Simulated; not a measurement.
Compare A (`O/C=N/CF`) with its isomer B (`N/C(O)=C\F`).

Program: an electronic-structure code. Geometries: PBE0-D4/def2-TZVP. ΔE: electronic, gas phase. CCSD(T)/CBS is the MP2 limit (def2-TZVPP, def2-QZVPP) plus CCSD(T) − MP2 in def2-TZVPP, frozen cores. Double bonds are as drawn, so ΔE can hold a change between cis and trans. DFT in def2-TZVPP. B3LYP here is the variant with VWN-RPA as its local correlation; programs differ in this. One conformer a species, not always the lowest.

(1) Which is lower in electronic energy at CCSD(T)/CBS, and by how much? (Best estimate.)

(2) Give E(B) − E(A) in kJ/mol with MP2/def2-TZVPP, B2PLYP, B3LYP, CCSD(T)/def2-TZVPP, PBE0-D4, r2SCAN-D4, B3LYP-D4. (Best estimate.)

(3) Does the order hold for the free energy at 298.15 K (harmonic terms from PBE0-D4)? (Estimate.)

Largest T1 diagnostic: 0.013.

Answers

(1) Computed: A, by 43.4 kJ/mol.

(2) The calculation gave: MP2/def2-TZVPP 49.6, B2PLYP 49.3, B3LYP 46.5, CCSD(T)/def2-TZVPP 48.3, PBE0-D4 41.8, r2SCAN-D4 45.3, B3LYP-D4 45.1. None reverses the order clearly.

(3) The calculation gave: Yes: G(B) − G(A) = +41.7 kJ/mol, for one conformer each.

At CCSD(T), def2-SVP lies +14.7 kJ/mol from the extrapolated value and def2-TZVPP +4.9 kJ/mol. In def2-TZVPP, CCSD(T) changes the Hartree–Fock value by −8.5 kJ/mol (the triples alone add +0.5 kJ/mol) and MP2 changes it by −7.2 kJ/mol.

Wall times of runs on species here (9 atoms): PBE0-D4/def2-TZVPP single point (2 runs), 3.2 to 3.7 s each; r2SCAN-D4/def2-TZVPP single point (2 runs), 5.5 to 6.5 s each; PBE0-D4/def2-TZVP relaxation (2 runs), 29 to 40 s each; CCSD(T)/def2-TZVPP single point (2 runs), 2.3 to 2.8 min each. They ran on 2 threads of Arm Neoverse V1. The hosts were shared, and the program was a development build.
